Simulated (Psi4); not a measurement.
# NH3 (ammonia): PBE/aug-cc-pVTZ (sweep point 2)

What is the vertical singlet–triplet gap of NH3 (ammonia) at PBE/aug-cc-pVTZ (sweep point 2)? The job is set up through a Python script.

Program for the calculation: Psi4 1.11.

## (1) Starting point

The species is NH3 (4 atoms), meant as a singlet with charge 0. SMILES: `N`. The shape is that of a PBE0-D4/def2-TZVP optimisation.

Bond lengths: N1–H2 1.013 Å, N1–H3 1.013 Å, N1–H4 1.013 Å. Angles: H2–N1–H3 107.1°, H2–N1–H4 107.1°, H3–N1–H4 107.1°.

## (2) A single-point energy at PBE/aug-cc-pVTZ (sweep point 2)

calc.py reads:

```python
import psi4

psi4.set_memory(1600000000)
psi4.set_num_threads(1)
psi4.core.set_output_file('h3n.out', False)

mol = psi4.geometry("""
0 1
N     -0.069910     0.249470     0.110930
H      0.490470    -0.301820     0.749180
H     -0.887480    -0.301940    -0.118910
H      0.466920     0.354280    -0.741200
symmetry c1
""")

psi4.set_options({
    'basis': 'aug-cc-pVTZ',
    'reference': 'rks',
    'puream': True,
    'scf_type': 'pk',
    'dft_radial_points': 99,
    'dft_spherical_points': 590,
})

e_tot = psi4.energy("pbe")
print('E =', round(e_tot, 9))
```

Launch:

```bash
python calc.py
```

h3n.out:

```text
[...]
  Running in c1 symmetry.
[...]
  Nuclear repulsion =   11.949539011427511
[...]
  Multiplicity = 1
[...]
  Nalpha       = 5
  Nbeta        = 5
[...]
    Number of basis functions: 115
[...]
   @RKS iter   1:   -56.15391144575824   -5.68217e-02   8.24430e-03 ADIIS/DIIS
[...]
   @RKS iter   7:   -56.51119148422282   -1.85636e-08   8.96228e-08 DIIS
[...]
    Orbital Energies [Eh]
    ---------------------
    Doubly Occupied:
       1A    -13.965919     2A     -0.778769     3A     -0.415983
       4A     -0.415979     5A     -0.226112
[...]
  @RKS Final Energy:   -56.51119148422282
   => Energetics <=
    Nuclear Repulsion Energy =             11.9495390114275111
    One-Electron Energy =                 -99.6412643900607407
    Two-Electron Energy =                  39.1237146304329997
    DFT Exchange-Correlation Energy =      -7.9431807360225823
    Empirical Dispersion Energy =           0.0000000000000000
    VV10 Nonlocal Energy =                  0.0000000000000000
    Total Energy =                        -56.5111914842228202
[...]
 Multipole Moments:
 ------------------------------------------------------------------------------------
     Multipole            Electronic (a.u.)      Nuclear  (a.u.)        Total (a.u.)
 ------------------------------------------------------------------------------------
 L = 1.  Multiply by 2.5417464519 to convert [e a0] to [Debye]
 Dipole X            :         -0.0735868            0.2156503            0.1420635
 Dipole Y            :          0.2625757           -0.7695439           -0.5069682
 Dipole Z            :          0.1167574           -0.3421840           -0.2254266
 Magnitude           :                                                    0.5727268
[...]
```

Standard output:

```text
E = -56.511191484
```

It took 17 s on 1 thread of Intel Xeon at 2.70GHz, shared host; peak memory 0.67 GiB.

## (3) The triplet at the same level

h3n.py reads:

```python
import psi4

psi4.set_memory('1600 MB')
psi4.set_num_threads(1)
psi4.set_output_file('psi4.out', False)

molecule = psi4.geometry("""
0 3
N     -0.069910     0.249470     0.110930
H      0.490470    -0.301820     0.749180
H     -0.887480    -0.301940    -0.118910
H      0.466920     0.354280    -0.741200
units angstrom
symmetry c1
""")

psi4.set_options(dict(reference='uks', puream=True, scf_type='pk', dft_radial_points=99, dft_spherical_points=590, maxiter=100))

e_tot = psi4.energy("pbe/aug-cc-pVTZ")
print(f'pbe/aug-cc-pVTZ energy: {e_tot:.10f} Eh')
for k, v in sorted(psi4.core.scalar_variables().items()):
    print(f'{k:45s} {v:18.10f}')
```

Launch:

```bash
python h3n.py
```

psi4.out:

```text
[...]
  Running in c1 symmetry.
[...]
  Nuclear repulsion =   11.949539011427511
[...]
  Multiplicity = 3
[...]
  Nalpha       = 6
  Nbeta        = 4
[...]
    Number of basis functions: 115
[...]
   @UKS iter   1:   -56.16430080899381   -6.72111e-02   4.75078e-03 ADIIS/DIIS
[...]
   @UKS iter   7:   -56.28685970850230   -1.00102e-07   3.16474e-07 DIIS
[...]
   @S^2 Observed:                2.001771562E+00
[...]
    Orbital Energies [Eh]
    ---------------------
    Alpha Occupied:
       1A    -14.178991     2A     -0.958288     3A     -0.571772
       4A     -0.571768     5A     -0.468000     6A     -0.095801
    Alpha Virtual:
       7A     -0.036533     8A     -0.036532     9A     -0.002136
      10A      0.026927    11A      0.031260    12A      0.031262
      13A      0.057779    14A      0.057779    15A      0.088083
      16A      0.088084    17A      0.093535    18A      0.182702
      19A      0.225826    20A      0.231583    21A      0.231584
      22A      0.240909    23A      0.240910    24A      0.251500
      25A      0.304318    26A      0.304319    27A      0.337704
[...]
  @UKS Final Energy:   -56.28685970850230
   => Energetics <=
    Nuclear Repulsion Energy =             11.9495390114275111
    One-Electron Energy =                 -97.8912761983704911
    Two-Electron Energy =                  37.4508147732508974
    DFT Exchange-Correlation Energy =      -7.7959372948102068
    Empirical Dispersion Energy =           0.0000000000000000
    VV10 Nonlocal Energy =                  0.0000000000000000
    Total Energy =                        -56.2868597085022984
[...]
 Multipole Moments:
 ------------------------------------------------------------------------------------
     Multipole            Electronic (a.u.)      Nuclear  (a.u.)        Total (a.u.)
 ------------------------------------------------------------------------------------
 L = 1.  Multiply by 2.5417464519 to convert [e a0] to [Debye]
 Dipole X            :         -0.3227693            0.2156503           -0.1071190
 Dipole Y            :          1.1517669           -0.7695439            0.3822230
 Dipole Z            :          0.5121362           -0.3421840            0.1699522
 Magnitude           :                                                    0.4318016
[...]
```

The script printed:

```text
pbe/aug-cc-pVTZ energy: -56.2868597085 Eh
CURRENT ENERGY                                    -56.2868597085
CURRENT REFERENCE ENERGY                          -56.2868597085
DD SOLVATION ENERGY                                 0.0000000000
DFT FUNCTIONAL TOTAL ENERGY                       -56.2868597085
DFT TOTAL ENERGY                                  -56.2868597085
DFT VV10 ENERGY                                     0.0000000000
DFT XC ENERGY                                      -7.7959372948
GRID ELECTRONS ALPHA                                6.0000281300
GRID ELECTRONS BETA                                 4.0000000030
GRID ELECTRONS TOTAL                               10.0000281330
NUCLEAR REPULSION ENERGY                           11.9495390114
ONE-ELECTRON ENERGY                               -97.8912761984
PCM POLARIZATION ENERGY                             0.0000000000
PE ENERGY                                           0.0000000000
SCF ITERATION ENERGY                              -56.2868597085
SCF ITERATIONS                                      7.0000000000
SCF TOTAL ENERGY                                  -56.2868597085
TWO-ELECTRON ENERGY                                37.4508147733
XC GRID RADIAL POINTS                              99.0000000000
XC GRID SPHERICAL POINTS                          590.0000000000
XC GRID TOTAL POINTS                           227107.0000000000
```

It took 20 s on 1 thread of Intel Xeon at 2.70GHz, shared host; peak memory 0.68 GiB.

## (4) Summary of results

Level: PBE/aug-cc-pVTZ (sweep point 2).

| quantity | value |
| --- | --- |
| singlet: total energy | -56.51119 Eh |
| singlet: dipole moment | 1.46 D |
| singlet: HOMO energy | -6.15 eV |
| singlet: LUMO energy | -0.72 eV |
| singlet: HOMO–LUMO gap | 5.43 eV |
| triplet: total energy | -56.28686 Eh |
| triplet: dipole moment | 1.10 D |
| triplet: HOMO energy (highest over α and β) | -2.61 eV |
| triplet: ⟨S²⟩ | 2.002 |
| vertical energy of the triplet above the singlet | 6.104 eV |

**Reading.** At this shape the triplet lies 6.10 eV (141 kcal/mol) above the singlet.
